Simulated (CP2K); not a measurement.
# CH2BCl (SMILES B[C]Cl) at PM3

What is the vertical ionisation energy of CH2BCl at PM3? 

Program for the calculation: CP2K 2026.2.

2 further runs of the same task are left out: 1 that didn't finish, 1 set aside as unsound or not needed.

### Step 1. The structure to begin with

The species is CH2BCl (5 atoms), meant as a triplet with charge 0. As SMILES, `B[C]Cl`. The coordinates come from a GFN2-xTB relaxation.

Bond lengths: B1–C2 1.474 Å, C2–Cl3 1.628 Å, B1–H4 1.177 Å, B1–H5 1.169 Å. Angles: B1–C2–Cl3 141.8°, C2–B1–H4 120.1°, C2–B1–H5 119.8°, H4–B1–H5 120.1°.

### Step 2. Energy and gradient at PM3

The input, calc.inp:

```
&global
   project calc
   run_type ENERGY_FORCE
   print_level MEDIUM
&end global

&force_eval
   method QS
   &dft
      multiplicity 3
      spin_polarized T
      ! Quickstep
      &qs
         method PM3
         eps_default 1.0E-10
         &se
            &coulomb
               cutoff [angstrom] 50
               rc_range [angstrom] 0
            &end coulomb
            &exchange
               cutoff [angstrom] 50
               rc_range [angstrom] 0
            &end exchange
         &end se
      &end qs
      ! isolated system
      &poisson
         periodic NONE
         poisson_solver ANALYTIC
      &end poisson
      &scf
         scf_guess ATOMIC
         eps_scf 1.0E-06
         max_scf 100
         added_mos 8
         &diagonalization
            algorithm STANDARD
         &end diagonalization
         &mixing
            method DIRECT_P_MIXING
            alpha 0.4
         &end mixing
      &end scf
      ! extra output
      &print
         &moments
            periodic F
            reference COM
            max_moment 1
         &end moments
         &mo ON
            energies T
            occupation_numbers T
            ndigits 6
            &each
               qs_scf 0
            &end each
            add_last NUMERIC
         &end mo
         &hirshfeld OFF
         &end hirshfeld
      &end print
   &end dft
   ! atoms, cell and kinds
   &subsys
      ! vacuum box
      &cell
         abc 10.4 10 10.6
         periodic NONE
      &end cell
      &coord
         B      5.865415     5.057935     4.485875
         C      4.963795     5.199445     5.643125
         Cl     3.980605     4.335445     6.611375
         H      6.026965     4.002995     3.988625
         H      6.419395     5.997005     4.062965
      &end coord
   &end subsys
   &print
      &forces ON
      &end forces
   &end print
&end force_eval
```

Started as:

```console
$ OMP_NUM_THREADS=1 cp2k.psmp -i calc.inp > calc.out 2>&1
```

Log, shortened:

```text
CP2K| version string:                                       CP2K version 2026.2
[...]
 GLOBAL| Method name                                                        CP2K
[...]
 GLOBAL| Run type                                                   ENERGY_FORCE
[...]
 *** WARNING in qs_environment.F:2191 :: More ADDED_MOs requested for beta ***
 *** spin than available.                                                  ***
 *** WARNING in qs_environment.F:2210 :: More added MOs requested than     ***
 *** available. The full set of unoccupied MOs will be used. Use           ***
 *** 'ADDED_MOS -1' to always use all available MOs and to get rid of this ***
[...]
                             - Atoms:                                          5
[...]
                             - Spherical basis functions:                     14
[...]
 Number of electrons:                                                          9
[...]
     1 P_Mix/Diag. 0.40E+00    0.0     0.37571060       -16.1313446234 -1.61E+01
[...]
    19 DIIS/Diag.  0.36E-06    0.0     0.00000087       -19.1435331402 -4.51E-12
  *** SCF run converged in    19 steps ***
  Core-core repulsion energy [eV]:                            553.88519216621535
  Core Hamiltonian energy [eV]:                              -767.99274727547458
  Two-electron integral energy [eV]:                         -613.62894707807538
  Electronic energy [eV]:                                   -1074.80722081451222
  Total energy [eV]:                                         -520.92202864829699
  Atomic reference energy [eV]:                               523.75217770783854
  Heat of formation [kcal/mol]:                                65.26479292987946
[...]
 SE_DIPOLE| Moment [Debye]          0.04508426       0.74536834       0.15819897
 SE_DIPOLE| Derivative [a.u.]       0.00000000       0.00000000       0.00000000
 ENERGY| Total FORCE_EVAL ( QS ) energy [hartree]            -19.143533140187774
 FORCES| Atomic forces [hartree/bohr]
 FORCES|   Atom     x               y               z               |f|
 FORCES|      1  8.91985154E-04 -7.39743604E-04 -1.28340278E-03   1.72915610E-03
 FORCES|      2 -3.40537597E-02 -2.81011334E-02  3.40246075E-02   5.57405253E-02
 FORCES|      3  2.50614743E-02  2.58671192E-02 -2.35498161E-02   4.30323040E-02
 FORCES|      4  2.59699310E-03 -3.24502607E-03 -4.13551377E-03   5.86319380E-03
 FORCES|      5  5.50330709E-03  6.21878387E-03 -5.05587486E-03   9.72221849E-03
 FORCES| Sum     1.38777878E-16 -3.05311332E-16  2.77555756E-16
 FORCES| Total atomic force                                       4.35329193E-16
[...]
```

Run time: 0.3 s. Hardware: 1 thread of Arm Neoverse V1, shared host.

### Step 3. The doublet cation at the same level

The input, run.inp:

```
&GLOBAL
  PROJECT run
  RUN_TYPE ENERGY_FORCE
  PRINT_LEVEL MEDIUM
&END GLOBAL

&FORCE_EVAL
  METHOD Quickstep
  &DFT
    CHARGE 1
    MULTIPLICITY 2
    UKS T
    &QS
      METHOD PM3
      EPS_DEFAULT 1.0E-10
      &SE
        &COULOMB
          CUTOFF [angstrom] 50
          RC_RANGE [angstrom] 0
        &END COULOMB
        &EXCHANGE
          CUTOFF [angstrom] 50
          RC_RANGE [angstrom] 0
        &END EXCHANGE
      &END SE
    &END QS
    &POISSON
      PERIODIC NONE
      POISSON_SOLVER ANALYTIC
    &END POISSON
    &SCF
      SCF_GUESS ATOMIC
      EPS_SCF 1.0E-06
      MAX_SCF 40
      &OT
        MINIMIZER CG
        PRECONDITIONER FULL_ALL
      &END OT
      &OUTER_SCF
        EPS_SCF 1.0E-06
        MAX_SCF 10
      &END OUTER_SCF
    &END SCF
    &PRINT
      &MOMENTS
        PERIODIC F
        REFERENCE COM
        MAX_MOMENT 1
      &END MOMENTS
      &MO_CUBES
        NLUMO 1
        NHOMO -1
        WRITE_CUBE F
      &END MO_CUBES
      &HIRSHFELD OFF
      &END HIRSHFELD
    &END PRINT
  &END DFT
  &SUBSYS
    &CELL
      ABC 10.4 10 10.6
      PERIODIC NONE
    &END CELL
    &COORD
      B      5.865415     5.057935     4.485875
      C      4.963795     5.199445     5.643125
      Cl     3.980605     4.335445     6.611375
      H      6.026965     4.002995     3.988625
      H      6.419395     5.997005     4.062965
    &END COORD
  &END SUBSYS
  &PRINT
    &FORCES ON
    &END FORCES
  &END PRINT
&END FORCE_EVAL
```

Started as:

```console
$ OMP_NUM_THREADS=1 cp2k.psmp run.inp > run.out
```

Log, shortened:

```text
CP2K| version string:                                       CP2K version 2026.2
[...]
 GLOBAL| Method name                                                        CP2K
[...]
 GLOBAL| Run type                                                   ENERGY_FORCE
[...]
                             - Atoms:                                          5
[...]
                             - Spherical basis functions:                     14
[...]
 Number of electrons:                                                          8
[...]
     1 OT CG       0.15E+00    0.0     0.17386086       -16.4973341313 -1.65E+01
[...]
    24 OT CG       0.15E+01    0.0     0.00000093       -18.8078812782 -2.46E-10
  *** SCF run converged in    24 steps ***
  Core-core repulsion energy [eV]:                            553.88519216621535
  Core Hamiltonian energy [eV]:                              -727.91726005053886
  Two-electron integral energy [eV]:                         -675.51281820791428
  Electronic energy [eV]:                                   -1065.67366915449588
  Total energy [eV]:                                         -511.78847698828059
  Atomic reference energy [eV]:                               523.75217770783854
  Heat of formation [kcal/mol]:                               275.88951454856516
[...]
 SE_DIPOLE| Moment [Debye]         -0.14008344       0.21381243       0.26376734
 SE_DIPOLE| Derivative [a.u.]       0.00000000       0.00000000       0.00000000
 *** WARNING in qs_scf_post_se.F:140 :: Printing of MO cube files not ***
 *** implemented for Semi-Empirical method.                           ***
 ENERGY| Total FORCE_EVAL ( QS ) energy [hartree]            -18.807881278332474
 FORCES| Atomic forces [hartree/bohr]
 FORCES|   Atom     x               y               z               |f|
 FORCES|      1  7.63000244E-03  2.29022244E-02 -3.76521810E-03   2.44316534E-02
 FORCES|      2 -7.56847875E-02 -9.74666442E-02  6.74331115E-02   1.40624174E-01
 FORCES|      3  5.94969621E-02  7.33331954E-02 -5.34671903E-02   1.08519060E-01
 FORCES|      4  1.28811299E-03 -3.64462435E-03 -2.12398916E-03   4.41065207E-03
 FORCES|      5  7.26970998E-03  4.87584880E-03 -8.07671399E-03   1.19103272E-02
 FORCES| Sum     2.77555756E-17 -4.16333634E-17  8.04911693E-16
 FORCES| Total atomic force                                       8.06465463E-16
[...]
```

Run time: 1.5 s. Hardware: 1 thread of Arm Neoverse V1, shared host.

### Step 4. Outcome

At PM3:

| quantity | value |
| --- | --- |
| triplet CH2BCl: total energy | -19.14353 Eh |
| triplet CH2BCl: dipole moment | 0.76 D |
| triplet CH2BCl: HOMO energy (highest over α and β) | -9.47 eV |
| triplet CH2BCl: LUMO energy (lowest over α and β) | -0.48 eV |
| triplet CH2BCl: heat of formation at this unrelaxed shape | 65.3 kcal/mol |
| triplet CH2BCl: largest force on an atom | 2.866 eV/Å |
| doublet cation: total energy | -18.80788 Eh |
| doublet cation: heat of formation at this unrelaxed shape | 275.9 kcal/mol |
| doublet cation: largest force on an atom | 7.231 eV/Å |
| vertical ionisation energy (to the doublet cation) | 9.134 eV |

The vertical ionisation energy comes to 9.13 eV (881 kJ/mol). The largest force (triplet CH2BCl) is 2.87 eV/Å: the shape isn't a stationary point for this species at this level.
